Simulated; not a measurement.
Chalcopyrite CdSnP2, treated with PBE (PAW).

Settings: plane-wave cutoff 520 eV, 8×8×8 k mesh, Fermi–Dirac smearing 0.01 eV, scalar-relativistic PAW data made under PBE.

Energies at three volumes about the minimum:

```
V (Å³/atom)  E − E_lowest (meV/atom)
-----------  -----------------------
25.663                          1.95
26.187                          0.00
26.711                          1.79
```

Problem. Fit a parabola by hand: where is the minimum, and what is the bulk modulus?

Solution. Slopes: (0.00 − 1.95)/(26.187 − 25.663) = -3.721 and (1.79 − 0.00)/(26.711 − 26.187) = 3.416 meV/Å³. Curvature E″ = 2 × (3.416 − (-3.721))/(26.711 − 25.663) = 13.620 meV/Å⁶. From the middle of the first interval, the slope vanishes at V0 = 25.9250 − (-3.721)/13.620 = 26.198 Å³/atom. B = V0 E″ = 26.198 × 13.620 meV/Å³ × 0.1602 GPa per meV/Å³ = 57.2 GPa. The full Birch–Murnaghan fit to all volumes gives V0 = 26.188 Å³/atom and B0 = 57.1 GPa.

Shape and atoms are relaxed at each volume.

Note: the relaxation could not lower the start's symmetry, so the cell can be a saddle point above a distorted one; the bulk modulus comes from volumes at which shape and atoms were relaxed.
